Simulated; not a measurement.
in.yaml

```yaml
crystal:
  periodic: [false, false, false]
  atoms:
    - {symbol: W, position_ang: [0.000149, 0.002008, 0.352888]}
    - {symbol: Si, position_ang: [-0.000684, -0.014134, -2.096767]}
    - {symbol: H, position_ang: [0.047280, -1.175077, -2.984382]}
    - {symbol: H, position_ang: [-0.055497, 1.202615, -2.954579]}
basis:
  gaussian: {orbitals: def2-SVP}
total_charge: 1
correlation: {method: fic_mrcisd_q, electrons: outside_noble_gas, active_space: {window: {electrons: 7, orbitals: 7}}}
magnetization: {spin_polarized: true, initial_magnetization: 5}
```

```sh
$ dft run in.yaml --threads 1 --pin off --events-out ev --progress --plain --max-ram 2393MiB
```

**Question.** What does the program do with this input?

**Answer.** Refused. The input was made wrong on purpose (active space on unrestricted orbitals), so the run isn't a sound calculation of what was asked.
```
Error: invalid value for `correlation.active_space`: it starts from restricted Hartree–Fock orbitals; set hamiltonian.xc: hf without magnetization.spin_polarized
```

Run time: a run of the calculation behind this (4 atoms in its input) lasted 0.05 s of wall time on one thread of Intel Xeon at 2.5 GHz. The host was shared with other jobs. The program was a development build.
